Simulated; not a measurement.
in.yaml

```yaml
crystal:
  periodic: [false, false, false]
  atoms:
    - {symbol: Ga, position_ang: [-0.000039, -0.311616, 2.680606]}
    - {symbol: C, position_ang: [0.000076, -0.414160, 0.662323]}
    - {symbol: Ga, position_ang: [-0.000040, -0.372809, -1.338163]}
    - {symbol: H, position_ang: [0.000002, 1.098586, -2.004765]}
basis:
  gaussian: {orbitals: cc-pVDZ}
magnetization: {spin_polarized: true, initial_magnetization: 5}
hamiltonian: {xc: {name: PBE}}
correlation: {method: bccd, electrons: outside_noble_gas, diis_vectors: 4}
scf: {omitted_lower_state_checks: [cluster_reference]}
```

```sh
$ dft run in.yaml --threads 1 --pin off --events-out ev --progress --plain --max-ram 2393MiB
```

Output:

```
these checks for a lower state are left out or cut short: cluster_reference
823 factors; integrals over basis functions are off by at most 8.4e-4 eV
mean field evaluation 1: about -105777.6167 eV, gradient 2.6e1 eV
mean field evaluation 2: about -105777.6153 eV, gradient 2.6e1 eV
mean field evaluation 4: about -105782.3941 eV, gradient 6.5e0 eV
mean field evaluation 8: about -105782.8793 eV, gradient 2.0e-1 eV
mean field evaluation 16: about -105782.8799 eV, gradient 5.2e-5 eV
mean field evaluation 32: about -105782.7421 eV, gradient 1.6e0 eV
mean field evaluation 64: about -105778.5537 eV, gradient 2.5e1 eV
mean field -105782.87987812 eV, -3887.4491333096 hartree, gradient 5.5e-6 eV, S^2 8.756649; 5 other end points of the search recorded, 0 dependent functions left out
29 core orbitals not correlated: weight in the atoms' cores, before any rotation towards them, 0.994 or more for the frozen orbitals, at most 0.009 for the correlated occupied ones
reference -105705.95998871 eV, -3884.6223795120 hartree; 8, 3 occupied and 36, 41 virtual orbitals, 823 factors
second order -5.00308660 eV of doubles, -0.52590443 eV of singles
cycle   1  -5.96343300 eV  change   -4.3e-1 eV  update   8.9e-2
cycle   2  -6.15115123 eV  change   -1.9e-1 eV  update   5.0e-2
cycle   3  -6.25251644 eV  change   -1.0e-1 eV  update   3.2e-2
cycle   4  -6.25951731 eV  change   -7.0e-3 eV  update   2.2e-2
cycle   5  -6.25633312 eV  change    3.2e-3 eV  update   1.5e-2
cycle   6  -6.23856011 eV  change    1.8e-2 eV  update   6.2e-3
cycle   7  -6.24130809 eV  change   -2.7e-3 eV  update   3.4e-3
cycle   8  -6.24038402 eV  change    9.2e-4 eV  update   1.5e-3
cycle   9  -6.24225208 eV  change   -1.9e-3 eV  update   7.2e-4
cycle  10  -6.24242905 eV  change   -1.8e-4 eV  update   3.7e-4
cycle  11  -6.24240841 eV  change    2.1e-5 eV  update   1.7e-4
cycle  12  -6.24242455 eV  change   -1.6e-5 eV  update   9.0e-5
cycle  13  -6.24240698 eV  change    1.8e-5 eV  update   3.6e-5
cycle  14  -6.24241006 eV  change   -3.1e-6 eV  update   2.2e-5
cycle  15  -6.24240558 eV  change    4.5e-6 eV  update   1.1e-5
WARN: these amplitudes may be one of several solutions (largest doubles amplitude 0.06, level shift 0.02 eV)
Total energy: -105712.20239429 eV, -3884.8517836857 hartree
Checks for a lower state left out: cluster_reference
```

Ran on 1 thread of Arm Neoverse V1, shared host: 12 s wall, 0.21 GiB peak host memory.
